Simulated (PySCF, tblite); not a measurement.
A complex of 2 × ammonia and acetonitrile

A gas-phase complex of 2 × ammonia and acetonitrile; neutral, singlet. The structure comes from a short search (6 tight-binding starts) and was relaxed by PBE0-D3(BJ)/def2-SVPD; another way of binding may lie lower. No frequency run checks that it is a minimum.

Parts: 1 = ammonia (N), atoms 1–4; 2 = ammonia (N), atoms 5–8; 3 = acetonitrile (CC#N), atoms 9–14.

```xyz
14

N    -0.226    0.326    0.625
H    -1.021    0.962    0.549
H     0.238    0.328   -0.279
H     0.424    0.739    1.288
N    -1.773   -2.314    1.365
H    -1.507   -3.076    0.748
H    -1.551   -2.615    2.310
H    -1.165   -1.515    1.147
C    -4.467   -0.497    0.816
C    -3.757    0.740    0.560
N    -3.156    1.710    0.361
H    -5.048   -0.788   -0.070
H    -3.724   -1.286    1.046
H    -5.150   -0.373    1.667
```
Atoms count from 1 in this order.

| contact | kind (by geometry) | distance (Å) | angle (°) |
| --- | --- | --- | --- |
| H8···N1 | hydrogen bond | 2.132 | 170 |
| H13···N5 | C–H hydrogen bond | 2.228 | 161 |
| H2···N11 | hydrogen bond | 2.270 | 161 |

Interaction energies are complex less parts, with the parts frozen as they stand in it; counterpoise-corrected, in kcal/mol (PySCF).

Q: How strongly do the parts interact, level by level?

A: 
```tsv
level	interaction	superposition error removed
wB97M-D3(BJ)/def2-SVPD	-11.09	-2.22
PBE0-D3(BJ)/def2-SVPD	-12.04	-2.12
```

Q: What holds them together? Decompose the wB97M-D3(BJ)/def2-SVPD energy: frozen parts, their antisymmetrised product, then relaxation.

A: electrostatic -17.2, Pauli repulsion +15.6, orbital relaxation -9.1, dispersion correction -2.7 kcal/mol, which sum to the value before the counterpoise correction; the Pauli term holds the exchange-correlation of the frozen density too. Of the attraction, 59 % is electrostatic, 31 % is orbital relaxation, 9 % is dispersion correction.

The orbital term holds the superposition error of 2.2 kcal/mol.

The parts were also relaxed and run alone, at the levels used for the complex: shieldings by PBE0/pcSseg-1; core levels by delta-SCF with SCAN, pcX-2 on the ionised atom and pcseg-1 elsewhere, spin-free X2C.

Values alone: N5–H8 bond (Å): 1.016; shielding of H8 (ppm): 31.64; shielding of N1 (ppm): 266.6; shielding of H13 (ppm): 29.50; shielding of N5 (ppm): 266.6; N1 1s core level (eV): 405.54; N5 1s core level (eV): 405.54; C9 1s core level (eV): 292.80.

Q: How do these values change when the complex forms?

A: 
```tsv
property	alone	in the complex	change
N5–H8 bond (Å)	1.016	1.027	+0.012
shielding of H8 (ppm)	31.64	27.03	-4.61
shielding of N1 (ppm)	266.6	253.3	-13.3
shielding of H13 (ppm)	29.50	25.49	-4.02
shielding of N5 (ppm)	266.6	253.0	-13.6
N1 1s core level (eV)	405.54	405.19	-0.36
N5 1s core level (eV)	405.54	404.69	-0.85
C9 1s core level (eV)	292.80	291.74	-1.06
```

Cost: 5 timed runs behind this (inputs of 14 atoms) took 16 to 65 s of wall time each (median 28 s), on one thread of Arm Neoverse V1. For example: PBE0/pcSseg-1 NMR shielding in PySCF, 16 s. The hosts were shared, so the times are rough.
